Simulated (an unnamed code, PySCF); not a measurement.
Pulling on the B1–F2 bond in BF (multiplicity 1 held). Energies count from the point at 1.265 Å.


Restricted levels (R-, RO-) in cc, def2 and unpolarised 6-31G sets keep to the state of the molecule at rest. Unrestricted levels (U-) break spin symmetry where that is lower. Levels need not reach the same state.

Rows in 6-31G* carry no dispersion term and start afresh at each structure (6-31G* with six Cartesian d functions).

The values were computed with the unnamed code; PySCF for 6-31G* rows. Values without a source in brackets are computed.

**Question.** One of these levels gives 170.38 kcal/mol for the energy at R = 5.060 Å. Which one is it?
A) R-PBE/cc-pVTZ
B) U-PBE/cc-pVTZ
C) R-HF/6-31G*

**Answer.** B, U-PBE/cc-pVTZ. The others give 255.17 (R-HF/6-31G*), 184.35 (R-PBE/cc-pVTZ)

Doubts at one or more of the structures used: a restricted determinant that unrestricted orbitals would lower (R-HF/6-31G*, R-PBE/cc-pVTZ); a spin-contaminated determinant (U-PBE/cc-pVTZ).
